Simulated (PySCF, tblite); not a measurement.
# C3H7F3OS, a complex of two parts: infrared bands, NMR shifts, interaction energy and core binding energies, part 2 of 3

tblite 0.8.0 and PySCF 2.14.0. Atoms count from 0, parts from 1.

## 5. Counterpoise and decomposition: PBE0-D3(BJ)/def2-SVPD

The job: settings as JSON, then the geometry in Å.

```
{"job": {"kind": "inter", "xc": "PBE0", "basis": "def2-SVPD", "disp": "d3bj", "pairs": false}, "charge": 0, "multiplicity": 1, "parts": [{"atoms": "0-8", "charge": 0, "multiplicity": 1}, {"atoms": "9-14", "charge": 0, "multiplicity": 1}]}
O     -1.516778    -0.322967     0.764092
C     -0.431768    -0.630221    -0.044008
C      0.720950     0.367200     0.124928
F      1.198018     0.410608     1.371111
F      1.748253     0.065485    -0.682026
F      0.348446     1.623926    -0.183037
H     -1.987996     0.459361     0.417392
H     -0.684420    -0.654655    -1.112933
H     -0.058280    -1.610688     0.264622
C     -3.399228     2.934595     1.447730
S     -2.983735     2.368340    -0.233862
H     -3.380106     4.019116     1.475966
H     -2.698268     2.511754     2.160274
H     -4.402343     2.574281     1.651512
H     -1.799085     2.972752    -0.310641
```

With the program's defaults for keys left out, this is: PBE0-D3(BJ)/def2-SVPD interaction energy, counterpoise and uncorrected, gas phase.

The log of the run:

```text
part 1, own basis, geometry of the cluster
coarse grid: 8376 points
cycle   1  E = -451.7890647598  dE =  8.903e-01  |g| = 9.511e-01  |ddm| = 3.387e+00
cycle   2  E = -451.5892140137  dE =  1.999e-01  |g| = 1.458e+00  |ddm| = 1.840e+00
cycle   3  E = -451.9496001700  dE = -3.604e-01  |g| = 6.334e-02  |ddm| = 1.127e+00
cycle   4  E = -451.9500580592  dE = -4.579e-04  |g| = 4.191e-02  |ddm| = 9.139e-02
cycle   5  E = -451.9503672160  dE = -3.092e-04  |g| = 8.434e-03  |ddm| = 3.799e-02
cycle   6  E = -451.9503780785  dE = -1.086e-05  |g| = 2.411e-03  |ddm| = 8.259e-03
cycle   7  E = -451.9503792540  dE = -1.176e-06  |g| = 2.977e-04  |ddm| = 2.487e-03
final grid: 84552 points
cycle   8  E = -452.0145722778  dE = -2.904e-05  |g| = 8.214e-03  |ddm| = 5.292e-02
cycle   9  E = -452.0145598869  dE =  1.239e-05  |g| = 1.184e-02  |ddm| = 1.573e-02
cycle  10  E = -452.0145848818  dE = -2.499e-05  |g| = 6.146e-04  |ddm| = 8.826e-03
cycle  11  E = -452.0145849590  dE = -7.723e-08  |g| = 1.936e-04  |ddm| = 7.525e-04
cycle  12  E = -452.0145849662  dE = -7.141e-09  |g| = 6.442e-05  |ddm| = 1.917e-04
cycle  13  E = -452.0145849668  dE = -6.311e-10  |g| = 1.524e-05  |ddm| = 5.581e-05
converged SCF energy = -452.0145849668

part 2, own basis, geometry of the cluster
coarse grid: 5192 points
cycle   1  E = -438.3085709080  dE = -3.612e-02  |g| = 1.752e-01  |ddm| = 2.420e+00
cycle   2  E = -438.3113827857  dE = -2.812e-03  |g| = 1.624e-01  |ddm| = 4.824e-01
cycle   3  E = -438.3189632855  dE = -7.580e-03  |g| = 2.107e-02  |ddm| = 2.207e-01
cycle   4  E = -438.3190712097  dE = -1.079e-04  |g| = 9.618e-03  |ddm| = 4.251e-02
cycle   5  E = -438.3190979715  dE = -2.676e-05  |g| = 2.230e-03  |ddm| = 1.400e-02
cycle   6  E = -438.3190993384  dE = -1.367e-06  |g| = 2.762e-04  |ddm| = 3.260e-03
final grid: 44448 points
cycle   7  E = -438.3599616099  dE = -8.061e-06  |g| = 5.607e-03  |ddm| = 3.345e-02
cycle   8  E = -438.3599566805  dE =  4.929e-06  |g| = 6.979e-03  |ddm| = 1.415e-02
cycle   9  E = -438.3599697255  dE = -1.305e-05  |g| = 3.571e-04  |ddm| = 7.957e-03
cycle  10  E = -438.3599697657  dE = -4.014e-08  |g| = 5.765e-05  |ddm| = 6.162e-04
cycle  11  E = -438.3599697666  dE = -9.532e-10  |g| = 1.787e-05  |ddm| = 1.104e-04
converged SCF energy = -438.3599697666

part 1, own basis, relaxed alone
coarse grid: 8376 points
cycle   1  E = -451.7895008436  dE =  9.008e-01  |g| = 9.523e-01  |ddm| = 3.395e+00
cycle   2  E = -451.5908819160  dE =  1.986e-01  |g| = 1.456e+00  |ddm| = 1.838e+00
cycle   3  E = -451.9501734218  dE = -3.593e-01  |g| = 6.189e-02  |ddm| = 1.129e+00
cycle   4  E = -451.9506059150  dE = -4.325e-04  |g| = 4.129e-02  |ddm| = 9.096e-02
cycle   5  E = -451.9509089030  dE = -3.030e-04  |g| = 8.178e-03  |ddm| = 3.736e-02
cycle   6  E = -451.9509190170  dE = -1.011e-05  |g| = 2.391e-03  |ddm| = 8.053e-03
cycle   7  E = -451.9509201649  dE = -1.148e-06  |g| = 2.867e-04  |ddm| = 2.445e-03
final grid: 84552 points
cycle   8  E = -452.0149916454  dE = -2.875e-05  |g| = 8.338e-03  |ddm| = 5.493e-02
cycle   9  E = -452.0149786175  dE =  1.303e-05  |g| = 1.206e-02  |ddm| = 1.605e-02
cycle  10  E = -452.0150046566  dE = -2.604e-05  |g| = 6.182e-04  |ddm| = 9.042e-03
cycle  11  E = -452.0150047348  dE = -7.821e-08  |g| = 1.976e-04  |ddm| = 7.607e-04
cycle  12  E = -452.0150047423  dE = -7.479e-09  |g| = 6.413e-05  |ddm| = 2.027e-04
cycle  13  E = -452.0150047429  dE = -6.082e-10  |g| = 1.618e-05  |ddm| = 5.556e-05
converged SCF energy = -452.0150047429

part 2, own basis, relaxed alone
coarse grid: 5192 points
cycle   1  E = -438.3087189233  dE = -3.493e-02  |g| = 1.751e-01  |ddm| = 2.422e+00
cycle   2  E = -438.3115050328  dE = -2.786e-03  |g| = 1.624e-01  |ddm| = 4.813e-01
cycle   3  E = -438.3190723310  dE = -7.567e-03  |g| = 2.108e-02  |ddm| = 2.205e-01
cycle   4  E = -438.3191802938  dE = -1.080e-04  |g| = 9.615e-03  |ddm| = 4.254e-02
cycle   5  E = -438.3192070444  dE = -2.675e-05  |g| = 2.220e-03  |ddm| = 1.403e-02
cycle   6  E = -438.3192083996  dE = -1.355e-06  |g| = 2.763e-04  |ddm| = 3.258e-03
final grid: 44448 points
cycle   7  E = -438.3599920639  dE = -8.377e-06  |g| = 5.594e-03  |ddm| = 3.413e-02
cycle   8  E = -438.3599871592  dE =  4.905e-06  |g| = 6.951e-03  |ddm| = 1.406e-02
cycle   9  E = -438.3600001109  dE = -1.295e-05  |g| = 3.556e-04  |ddm| = 7.955e-03
cycle  10  E = -438.3600001506  dE = -3.963e-08  |g| = 5.845e-05  |ddm| = 5.958e-04
cycle  11  E = -438.3600001516  dE = -1.021e-09  |g| = 1.679e-05  |ddm| = 1.120e-04
cycle  12  E = -438.3600001517  dE = -8.902e-11  |g| = 3.247e-06  |ddm| = 3.078e-05
converged SCF energy = -438.3600001517

cluster
final grid: 129000 points
cycle   1  E = -890.3842675773  dE = -1.010e-02  |g| = 4.196e-02  |ddm| = 1.217e+00
cycle   2  E = -890.3844813899  dE = -2.138e-04  |g| = 3.611e-02  |ddm| = 1.607e-01
cycle   3  E = -890.3848554198  dE = -3.740e-04  |g| = 6.699e-03  |ddm| = 6.560e-02
cycle   4  E = -890.3848630485  dE = -7.629e-06  |g| = 2.652e-03  |ddm| = 8.850e-03
cycle   5  E = -890.3848646743  dE = -1.626e-06  |g| = 4.799e-04  |ddm| = 3.999e-03
cycle   6  E = -890.3848647164  dE = -4.207e-08  |g| = 1.943e-04  |ddm| = 7.902e-04
cycle   7  E = -890.3848647254  dE = -9.054e-09  |g| = 2.742e-05  |ddm| = 2.272e-04
cycle   8  E = -890.3848647256  dE = -1.492e-10  |g| = 1.143e-05  |ddm| = 5.037e-05
converged SCF energy = -890.3848647256

part 1 in the basis of the cluster
final grid: 129000 points
cycle   1  E = -452.0152465415  dE = -6.603e-04  |g| = 1.467e-03  |ddm| = 5.836e-01
cycle   2  E = -452.0152473729  dE = -8.314e-07  |g| = 5.768e-04  |ddm| = 1.944e-02
cycle   3  E = -452.0152473863  dE = -1.341e-08  |g| = 5.180e-04  |ddm| = 1.167e-03
cycle   4  E = -452.0152474306  dE = -4.428e-08  |g| = 5.524e-05  |ddm| = 4.222e-04
cycle   5  E = -452.0152474311  dE = -4.587e-10  |g| = 1.299e-05  |ddm| = 5.802e-05
converged SCF energy = -452.0152474311

part 2 in the basis of the cluster
final grid: 129000 points
cycle   1  E = -438.3615758648  dE = -1.609e-03  |g| = 3.793e-03  |ddm| = 9.910e-01
cycle   2  E = -438.3615807638  dE = -4.899e-06  |g| = 1.429e-03  |ddm| = 5.223e-02
cycle   3  E = -438.3615811329  dE = -3.691e-07  |g| = 9.737e-04  |ddm| = 4.966e-03
cycle   4  E = -438.3615813957  dE = -2.629e-07  |g| = 1.836e-04  |ddm| = 1.703e-03
cycle   5  E = -438.3615814055  dE = -9.703e-09  |g| = 3.479e-05  |ddm| = 3.022e-04
cycle   6  E = -438.3615814058  dE = -3.042e-10  |g| = 8.752e-06  |ddm| = 7.712e-05
converged SCF energy = -438.3615814058

Interaction energy (kcal/mol)
  counterpoise       -6.623
  uncorrected        -8.051
  dispersion part    -1.580
  deformation         0.295
  binding            -6.328

Decomposition of the uncorrected value (kcal/mol)
  electrostatic     -10.811
  Pauli              11.052
  orbital            -6.711
  dispersion         -1.580

Charge of each part in the cluster: -0.029 0.029
```

Run time: 88 s. Hardware: 1 thread of Arm Neoverse N1, shared host; peak memory 0.66 GiB.

Contacts at this geometry (a selection, picked against the atoms' radii; other short pairs can be missing):

```
   atoms  distance (Å)  kind (by distance and angle)  angle (°)
H6···S10          2.25                 hydrogen bond        175
```

The decomposition goes in steps from the parts' own densities: electrostatics between them unchanged, then the rise on making their orbitals orthogonal (called Pauli here; it holds the exchange-correlation between the parts too, so it can be small or negative at long range), then orbital relaxation, then the dispersion term. Charges of the parts share the cluster's density out in proportion to the parts' own densities.

The SCF energies in the log hold no dispersion term; the tabulated energies do.

The parts:

```
part      SMILES  deformation (kcal/mol)  HOMO alone (eV)  charge in the cluster (e)
   1  OCC(F)(F)F                    0.28            -8.98                     -0.029
   2          CS                    0.02            -6.84                      0.029
```

0.13 electrons are displaced on forming the cluster; the change lies nearest to S10 20 %; O0 18 %; H6 15 %; H14 10 %.

## 6. X-ray photoelectron lines: SCAN, X2C

The job, as its differences from that of step 5:

```diff
@@ -1,2 +1,2 @@
-{"job": {"kind": "inter", "xc": "PBE0", "basis": "def2-SVPD", "disp": "d3bj", "pairs": false}, "charge": 0, "multiplicity": 1, "parts": [{"atoms": "0-8", "charge": 0, "multiplicity": 1}, {"atoms": "9-14", "charge": 0, "multiplicity": 1}]}
+{"job": {"kind": "xps", "holes": 3}, "charge": 0, "multiplicity": 1, "parts": [{"atoms": "0-8", "charge": 0, "multiplicity": 1}, {"atoms": "9-14", "charge": 0, "multiplicity": 1}]}
 O     -1.516778    -0.322967     0.764092
```

With the program's defaults for keys left out, this is: delta-SCF UKS SCAN, pcX-2 on the ionised atom, pcseg-1 elsewhere, spin-free X2C.

The log of the run:

```text
ground state, core basis on atom 0 (O), 182 functions
  cycle   1  E = -892.41053731  |g| = 1.05e+00
  cycle   2  E = -891.98061325  |g| = 1.90e+00
  cycle   3  E = -892.59747938  |g| = 1.50e-01
  cycle   4  E = -892.60120365  |g| = 7.59e-02
  cycle   5  E = -892.60223687  |g| = 2.29e-02
  cycle   6  E = -892.60231994  |g| = 7.34e-03
  cycle   7  E = -892.60233093  |g| = 2.59e-03
  cycle   8  E = -892.60233130  |g| = 8.39e-04
  cycle   9  E = -892.60233150  |g| = 2.02e-04
  E(ground) = -892.61503404 Eh
hole in O 1s of atom 0
  cycle   1  E = -871.99397182  |g| = 2.22e+00
  cycle   2  E = -871.04242706  |g| = 2.40e+00
  cycle   3  E = -872.66361176  |g| = 5.65e-01
  cycle   4  E = -872.74970589  |g| = 3.39e-01
  cycle   5  E = -872.80265751  |g| = 1.05e-01
  cycle   6  E = -872.80575749  |g| = 3.61e-02
  cycle   7  E = -872.80629022  |g| = 8.54e-03
  cycle   8  E = -872.80632586  |g| = 3.47e-03
  cycle   9  E = -872.80632982  |g| = 1.22e-03
  cycle  10  E = -872.80633210  |g| = 4.67e-04
  E(ion) = -872.82031175 Eh   <S^2> = 0.7620   hole on atom = 1.000   binding energy = 538.642 eV
ground state, core basis on atom 1 (C), 182 functions
  cycle   1  E = -892.57666737  |g| = 6.63e-02
  cycle   2  E = -892.57617479  |g| = 6.34e-02
  cycle   3  E = -892.57676288  |g| = 2.85e-02
  cycle   4  E = -892.57691053  |g| = 3.57e-03
  cycle   5  E = -892.57691429  |g| = 6.25e-04
  cycle   6  E = -892.57691744  |g| = 2.05e-04
  E(ground) = -892.59149676 Eh
hole in C 1s of atom 1
  cycle   1  E = -881.25645239  |g| = 1.50e+00
  cycle   2  E = -878.48798898  |g| = 2.53e+00
  cycle   3  E = -881.51154751  |g| = 7.89e-01
  cycle   4  E = -881.74180809  |g| = 4.10e-01
  cycle   5  E = -881.79882002  |g| = 1.23e-01
  cycle   6  E = -881.80341242  |g| = 5.22e-02
  cycle   7  E = -881.80449560  |g| = 1.66e-02
  cycle   8  E = -881.80457812  |g| = 7.78e-03
  cycle   9  E = -881.80460930  |g| = 2.51e-03
  cycle  10  E = -881.80461445  |g| = 1.46e-03
  cycle  11  E = -881.80461713  |g| = 8.67e-04
  cycle  12  E = -881.80461521  |g| = 2.61e-04
  E(ion) = -881.81998645 Eh   <S^2> = 0.7720   hole on atom = 1.000   binding energy = 293.108 eV
ground state, core basis on atom 10 (S), 193 functions
  cycle   1  E = -892.72028432  |g| = 4.05e-01
  cycle   2  E = -892.72028593  |g| = 4.01e-02
  cycle   3  E = -892.71992435  |g| = 5.46e-02
  cycle   4  E = -892.72062599  |g| = 7.61e-03
  cycle   5  E = -892.72063379  |g| = 3.28e-03
  cycle   6  E = -892.72063577  |g| = 4.96e-04
  E(ground) = -892.72100720 Eh
hole in S 2p of atom 10
  cycle   1  E = -886.02622910  |g| = 1.52e+00
  cycle   2  E = -884.37831815  |g| = 1.78e+00
  cycle   3  E = -885.99010962  |g| = 1.01e+00
  cycle   4  E = -886.42001402  |g| = 2.43e-01
  cycle   5  E = -886.44683725  |g| = 1.51e-01
  cycle   6  E = -886.45493227  |g| = 3.48e-02
  cycle   7  E = -886.45527620  |g| = 1.94e-02
  cycle   8  E = -886.45539459  |g| = 5.42e-03
  cycle   9  E = -886.45540634  |g| = 1.33e-03
  cycle  10  E = -886.45540650  |g| = 5.69e-04
  cycle  11  E = -886.45540741  |g| = 3.07e-04
  E(ion) = -886.46246068 Eh   <S^2> = 0.7528   hole on atom = 1.001   binding energy = 170.304 eV
  2p3/2 = 170.090 eV   2p1/2 = 171.346 eV

== part 1 alone, relaxed ==
ground state, core basis on atom 0 (O), 130 functions
  cycle   1  E = -452.76851341  |g| = 1.02e+00
  cycle   2  E = -452.37001198  |g| = 1.84e+00
  cycle   3  E = -452.93954456  |g| = 1.10e-01
  cycle   4  E = -452.94111206  |g| = 6.64e-02
  cycle   5  E = -452.94187521  |g| = 1.71e-02
  cycle   6  E = -452.94191139  |g| = 7.36e-03
  cycle   7  E = -452.94192154  |g| = 1.95e-03
  cycle   8  E = -452.94192163  |g| = 6.14e-04
  cycle   9  E = -452.94192053  |g| = 1.66e-04
  E(ground) = -452.93669046 Eh
hole in O 1s of atom 0
  cycle   1  E = -432.30857913  |g| = 2.21e+00
  cycle   2  E = -431.90629425  |g| = 2.16e+00
  cycle   3  E = -433.04816715  |g| = 4.34e-01
  cycle   4  E = -433.07557927  |g| = 2.89e-01
  cycle   5  E = -433.10095506  |g| = 6.23e-02
  cycle   6  E = -433.10213234  |g| = 1.73e-02
  cycle   7  E = -433.10222923  |g| = 6.28e-03
  cycle   8  E = -433.10223973  |g| = 3.04e-03
  cycle   9  E = -433.10224263  |g| = 7.69e-04
  cycle  10  E = -433.10224388  |g| = 3.60e-04
  E(ion) = -433.09879716 Eh   <S^2> = 0.7616   hole on atom = 1.000   binding energy = 539.817 eV
ground state, core basis on atom 1 (C), 130 functions
  cycle   1  E = -452.91610376  |g| = 6.64e-02
  cycle   2  E = -452.91562489  |g| = 6.32e-02
  cycle   3  E = -452.91621511  |g| = 2.77e-02
  cycle   4  E = -452.91635127  |g| = 3.19e-03
  cycle   5  E = -452.91635490  |g| = 6.46e-04
  cycle   6  E = -452.91635334  |g| = 1.87e-04
  E(ground) = -452.91292743 Eh
hole in C 1s of atom 1
  cycle   1  E = -441.58419817  |g| = 1.50e+00
  cycle   2  E = -440.76917997  |g| = 1.97e+00
  cycle   3  E = -442.05091622  |g| = 4.63e-01
  cycle   4  E = -442.09913148  |g| = 2.78e-01
  cycle   5  E = -442.12484279  |g| = 4.86e-02
  cycle   6  E = -442.12562705  |g| = 1.59e-02
  cycle   7  E = -442.12571077  |g| = 9.39e-03
  cycle   8  E = -442.12574417  |g| = 4.10e-03
  cycle   9  E = -442.12575433  |g| = 1.46e-03
  cycle  10  E = -442.12575590  |g| = 9.05e-04
  cycle  11  E = -442.12575681  |g| = 3.76e-04
  E(ion) = -442.12308346 Eh   <S^2> = 0.7724   hole on atom = 1.000   binding energy = 293.607 eV

== part 2 alone, relaxed ==
ground state, core basis on atom 1 (S), 94 functions
  cycle   1  E = -439.80195810  |g| = 2.79e-01
  cycle   2  E = -439.79406307  |g| = 3.16e-01
  cycle   3  E = -439.82161086  |g| = 5.40e-02
  cycle   4  E = -439.82229880  |g| = 2.32e-02
  cycle   5  E = -439.82241799  |g| = 4.50e-03
  cycle   6  E = -439.82242193  |g| = 1.25e-03
  cycle   7  E = -439.82242257  |g| = 2.72e-04
  E(ground) = -439.82291940 Eh
hole in S 2p of atom 1
  cycle   1  E = -433.15252454  |g| = 1.52e+00
  cycle   2  E = -433.19230609  |g| = 1.16e+00
  cycle   3  E = -433.54405107  |g| = 2.38e-01
  cycle   4  E = -433.56762853  |g| = 1.09e-01
  cycle   5  E = -433.57322808  |g| = 3.55e-02
  cycle   6  E = -433.57381493  |g| = 1.08e-02
  cycle   7  E = -433.57387081  |g| = 3.65e-03
  cycle   8  E = -433.57387999  |g| = 1.03e-03
  cycle   9  E = -433.57388066  |g| = 4.60e-04
  E(ion) = -433.58231618 Eh   <S^2> = 0.7530   hole on atom = 1.001   binding energy = 169.815 eV
  2p3/2 = 169.618 eV   2p1/2 = 170.879 eV
```

It took 81 s on 1 thread of Arm Neoverse N1, shared host; peak memory 0.55 GiB.

Binding energies by hole, beside the orbital energy of the ground state; the difference holds orbital relaxation and, for a density functional, its self-interaction error:

```
      hole  stands for                 environment  ΔSCF (eV; 2p as the shell's mean)  −ε (eV)   ⟨S²⟩
 O1s on O0          O0       oxygen bonded to C, H                             538.64    516.8  0.762
 C1s on C1          C1  carbon bonded to C, O, 2 H                             293.11    275.7  0.772
S2p on S10         S10       sulfur bonded to C, H                             170.51    158.5  0.753
```

With the spin-orbit splitting: S10 2p3/2 170.09, 2p1/2 171.35 eV. The table gives each 2p level as the mean over the whole 2p shell (two parts 2p3/2, one part 2p1/2), which differs a little from the single hole in the log.

Against the parts alone, each relaxed by itself:

```
      hole  alone (eV)  in the cluster  change (eV)
 O1s on O0      539.82          538.64        -1.17
 C1s on C1      293.61          293.11        -0.50
S2p on S10      170.04          170.51        +0.47
```

(Continued in part 3 of 3.)
